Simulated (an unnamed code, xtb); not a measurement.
One start relaxed at several levels (xtb for GFN2-xTB, else the unnamed code in def2-TZVP; correlated levels with the program's default frozen cores; the unnamed code runs unrestricted): CH3 (intended: SMILES [CH3]), all coordinates scaled by 1.25.

```xyz
4

C     -0.0014    -0.0026    -0.0034
H      0.1924     0.9221    -0.9443
H      0.9879    -0.8319     0.3296
H     -1.1790    -0.0876     0.6182
```
Charge 0, spin multiplicity 2.

Bonds are judged by distance (1.2 times the sum of covalent radii, 1.32 for bridging hydrogen, 1.5 where pieces are held stiffly; atoms across a flat four-ring of two O, N, S or halogen bridges, and doubly bridged s-block atoms, are not joined).

The multiplicity alone is fixed; the levels may sit in different spatial states.

```csv
level,first stationary point,lowering from it (kcal/mol),final structure,point group,C–H bonds (Å),lowest mode (cm⁻¹),"rough cost (core-s, shared machine)"
GFN2-xTB,minimum,0.0,same bonds,D3h,1.067,492,-
HF,minimum,0.0,same bonds,D3h,1.072,412,2
MP2,minimum,0.0,same bonds,D3h,1.076,494,4
CCSD(T),minimum,0.0,same bonds,D3h,1.081,498,30
```

GFN2-xTB: This xTB method has no spin polarisation; the multiplicity only sets the occupations.
HF: At the end point <S²> = 0.76.
MP2, CCSD(T): At the end point <S²> of the reference = 0.76.
